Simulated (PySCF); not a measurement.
## Level of theory and gas-phase deprotonation enthalpies: cyclopentadiene

Structure: `C1=CCC=C1` (C5H6). Numbering: `[CH:1]1=[CH:2][CH2:3][CH:4]=[CH:5]1` These are map numbers, not IUPAC locants.

All levels share the PBE0-D3(BJ)/ma-def2-SVP structures and the PBE0-D3(BJ)/ma-def2-SVP thermal terms; only the single-point energies (PySCF) change. Values are gas-phase deprotonation enthalpies (298 K, kJ/mol).

At M06-L/def2-SV(P) (grid 1, conv 1e-06):
| quantity | value |
| --- | --- |
| C3 | 1503 |
| C2 | 1713 |
| C1 | 1724 |

Task: What does ωB97X-D3(BJ)/ma-def2-TZVP give?

Result: C3: 1495 (change -8); C2: 1693 (change -20); C1: 1701 (change -23).

Caveats: def2-SV(P) is a small basis, whose errors can reach tens of kJ/mol; the order of C2 and C1 is undecided: the gaps lie inside the method's error (some 20 kJ/mol, one structure a species); def2-SV(P) has no diffuse functions and serves anions poorly.

Run times: of two timed runs behind this (inputs of 11 atoms), the shorter needed 17 s of wall time and the longer 11 min, on one thread of Arm Neoverse V2. The hosts were shared with other jobs.
